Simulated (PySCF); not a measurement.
Computed NMR parameters against published values

Molfile (atoms numbered from 1):
```
C4H11N
     RDKit          3D

 16 15  0  0  0  0  0  0  0  0999 V2000
    2.2235    0.1253   -0.0189 C   0  0  0  0  0  0  0  0  0  0  0  0
    0.7859    0.1321    0.4861 C   0  0  0  0  0  0  0  0  0  0  0  0
   -0.1741   -0.4823   -0.5309 C   0  0  0  0  0  0  0  0  0  0  0  0
   -1.6234   -0.5480   -0.0235 C   0  0  0  0  0  0  0  0  0  0  0  0
   -2.2739    0.7309    0.1930 N   0  0  0  0  0  0  0  0  0  0  0  0
    2.3066    0.6944   -0.9427 H   0  0  0  0  0  0  0  0  0  0  0  0
    2.5541   -0.8926   -0.2151 H   0  0  0  0  0  0  0  0  0  0  0  0
    2.8901    0.5677    0.7179 H   0  0  0  0  0  0  0  0  0  0  0  0
    0.4906    1.1630    0.6984 H   0  0  0  0  0  0  0  0  0  0  0  0
    0.7255   -0.4307    1.4210 H   0  0  0  0  0  0  0  0  0  0  0  0
    0.1559   -1.4960   -0.7673 H   0  0  0  0  0  0  0  0  0  0  0  0
   -0.1443    0.1005   -1.4564 H   0  0  0  0  0  0  0  0  0  0  0  0
   -2.2296   -1.0983   -0.7496 H   0  0  0  0  0  0  0  0  0  0  0  0
   -1.6530   -1.0954    0.9228 H   0  0  0  0  0  0  0  0  0  0  0  0
   -1.7898    1.2563    0.9128 H   0  0  0  0  0  0  0  0  0  0  0  0
   -2.2517    1.2821   -0.6591 H   0  0  0  0  0  0  0  0  0  0  0  0
  1  2  1  0
  2  3  1  0
  3  4  1  0
  4  5  1  0
  1  6  1  0
  1  7  1  0
  1  8  1  0
  2  9  1  0
  2 10  1  0
  3 11  1  0
  3 12  1  0
  4 13  1  0
  4 14  1  0
  5 15  1  0
  5 16  1  0
M  END
```

The experiment to reproduce: δ 1H H13/H14 2.69; H11/H12 1.43; H9/H10 1.35; H6/H7/H8 0.92 ppm (measured; solution, not stated per compound (mostly CDCl3 or CCl4); Pretsch, Buehlmann, Badertscher, Structure Determination of Organic Compounds, 4th ed. (2009)).

[PySCF: coordinates at the GFN2-xTB level; shieldings: GIAO PBE0/pcSseg-1; rapidly exchanging positions averaged; one computed conformer; no relativistic terms; no solvent]

Q: What does the calculation give, and how does it compare?

A: 
Reference values: measured (solution, not stated per compound (mostly CDCl3 or CCl4); Pretsch, Buehlmann, Badertscher, Structure Determination of Organic Compounds, 4th ed. (2009)).
| atoms | quantity | reference | computed | computed, scaled |
| --- | --- | --- | --- | --- |
| H13/H14 | δ 1H | 2.69 | 2.80 | 2.73 |
| H11/H12 | δ 1H | 1.43 | 1.15 | 1.18 |
| H9/H10 | δ 1H | 1.35 | 1.27 | 1.29 |
| H6/H7/H8 | δ 1H | 0.92 | 1.07 | 1.10 |

Computed shifts are σ(ref) − σ with the named reference compound (TMS for H and C) calculated as an isolated molecule at the same level. The measured values may be among those fitted. Scaled to experiment by linear calibration (H and C: mostly CDCl3 data, vs TMS): 1H: δ = 30.01 − 0.943σ (rms 0.17 ppm, 504 shifts, 0.18 ppm with the 4 outliers that the fit left out). Occasional misses reach two or three times the rms, and more in compound classes unlike the fitted ones. H not on carbon is unscaled (vs computed TMS).

Q: How far are the unscaled 1H shifts from the references?

A: Mean signed difference -0.03 ppm, mean absolute 0.15 ppm over 4 comparisons; the largest is -0.28 ppm at H11/H12 (hydrogen on an sp3 CH2).

The PBE0/pcSseg-1 NMR shielding run behind this (16 atoms in its input) took 12 s (wall time) on one thread (processor not recorded).
